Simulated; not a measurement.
Input file:

```yaml
crystal:
  periodic: [false, false, false]
  atoms:
    - {symbol: Ga, position_ang: [0.000000, 0.000000, 0.000000]}
    - {symbol: H, position_ang: [0.716449, 0.729187, 1.486548]}
    - {symbol: H, position_ang: [-0.727441, -0.718195, 1.486561]}
    - {symbol: H, position_ang: [-0.718186, 0.716440, -1.491899]}
    - {symbol: H, position_ang: [0.729177, -0.727431, -1.481210]}
basis:
  gaussian: {orbitals: cc-pVDZ}
total_charge: 1
magnetization: {spin_polarized: true, initial_magnetization: 2}
hamiltonian: {xc: {name: BHLYP}}
```

```sh
$ dft run in.yaml --threads 1 --pin off --events-out ev --progress --plain --max-ram 2393MiB
```

Q: Roughly how long does this take on 1 thread of Arm Neoverse N1, shared host, and how much host memory?

A: 2.1 s wall and 0.18 GiB.

```
492 factors; integrals over basis functions are off by at most 8.8e-4 eV
mean field evaluation 1: about -52427.1441 eV, gradient 3.9e0 eV
mean field evaluation 2: about -52427.3246 eV, gradient 1.1e0 eV
mean field evaluation 4: about -52427.3501 eV, gradient 2.9e-1 eV
mean field evaluation 8: about -52427.3522 eV, gradient 1.7e-3 eV
mean field -52427.35217850 eV, -1926.6696560243 hartree, gradient 1.6e-5 eV, S^2 2.032627; 0 other end points of the search recorded, 0 dependent functions left out
reference -52427.35233373 eV, -1926.6696617287 hartree; 18, 16 occupied and 29, 31 virtual orbitals, 492 factors
Total energy: -52427.35233373 eV, -1926.6696617287 hartree
```
